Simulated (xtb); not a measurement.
H₆Si₂, triplet, at the geometry of the source list (a higher spin typed on purpose: for a closed-shell molecule this is an excited state). Base run: xtb with GFN2-xTB.

Input for xtb:
```
$ xtb mol.xyz --gfn 2 --chrg 0 --uhf 2 --json

# file mol.xyz
8

Si    -1.14690000     0.11660000    -0.01720000
Si     1.14690000    -0.11660000     0.01720000
H     -1.78900000    -0.78290000    -0.98080000
H     -1.56870000     1.47340000    -0.37910000
H     -1.76070000    -0.17030000     1.28310000
H      1.56870000    -1.47340000     0.37910000
H      1.78900000     0.78290000     0.98080000
H      1.76070000     0.17030000    -1.28310000
```

Each row names what was changed in the base input (with any setting that the change needs).

```
change                         ΔE vs base (kcal/mol)  SCF cycles
-----------------------------  ---------------------  ----------
base                                           0.000          14
charge = 0; multiplicity = 7                   313.6          12
charge = 1; multiplicity = 2                   196.9          11
charge = 2; multiplicity = 3                   654.5          14
charge = 1; multiplicity = 4                   322.7          15
charge = 0; multiplicity = 1                  -103.8           9
charge = 0; multiplicity = 5                   146.1          13
charge = -1; multiplicity = 2                 -157.1          12
```

All states are at the same geometry, so the differences are vertical. In GFN-xTB differences between charges lack an empirical shift and aren't ionisation energies, and spin states lack spin polarisation.
